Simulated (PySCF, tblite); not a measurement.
**A complex of ammonia and methyl isocyanide**

A gas-phase complex of ammonia and methyl isocyanide; neutral, singlet. The structure comes from a short search (6 tight-binding starts) and was relaxed by PBE0-D3(BJ)/def2-SVPD; another way of binding may lie lower. No frequency run checks that it is a minimum.

```
part               name      SMILES  atoms  charge  multiplicity
   1            ammonia           N    1–4       0             1
   2  methyl isocyanide  [C-]#[N+]C   5–10       0             1
```

```csv
atom,part,x (Å),y (Å),z (Å)
N1,1,0.115,0.092,0.110
H2,1,0.723,-0.113,-0.678
H3,1,-0.766,-0.386,-0.057
H4,1,-0.073,1.091,0.067
C5,2,2.697,0.616,2.105
N6,2,2.894,1.461,0.993
C7,2,3.014,2.145,0.050
H8,2,2.634,1.216,3.022
H9,2,1.761,0.059,1.957
H10,2,3.539,-0.084,2.194
```

Contacts between parts, classed by geometry: H9···N1 2.474 Å (C–H hydrogen bond, 131°).

Interaction energies are complex less parts, with the parts frozen as they stand in it; counterpoise-corrected, in kcal/mol (PySCF).

Question: How strongly do the parts interact, level by level?

Answer: 
| level | interaction | superposition error removed |
| --- | --- | --- |
| wB97M-D3(BJ)/def2-TZVPD | -3.94 | -0.19 |
| PBE0-D3(BJ)/def2-TZVPD | -4.03 | -0.16 |

Question: What holds them together? Decompose the wB97M-D3(BJ)/def2-TZVPD energy: frozen parts, their antisymmetrised product, then relaxation.

Answer: electrostatic -5.2, Pauli repulsion +3.7, orbital relaxation -1.4, dispersion correction -1.3 kcal/mol, which sum to the value before the counterpoise correction; the Pauli term holds the exchange-correlation of the frozen density too. Of the attraction, 66 % is electrostatic, 17 % is orbital relaxation, 17 % is dispersion correction.

The parts were also relaxed and run alone, at the levels used for the complex: shieldings by PBE0/pcSseg-2.

Question: How do these values change when the complex forms?

Answer: 
```json
{"property": "C5–H9 bond (Å)", "alone": "1.098", "in the complex": "1.099", "change": "+0.001"}
{"property": "shielding of H9 (ppm)", "alone": "28.29", "in the complex": "26.52", "change": "-1.77"}
{"property": "shielding of N1 (ppm)", "alone": "262.5", "in the complex": "258.1", "change": "-4.4"}
{"property": "shielding of C5 (ppm)", "alone": "158.7", "in the complex": "157.3", "change": "-1.4"}
```

The 3 runs behind this took 96 s in all, one thread each of Arm Neoverse V2 on a shared host, launched as `OMP_NUM_THREADS=1 python cluster_run.py task.json out`.
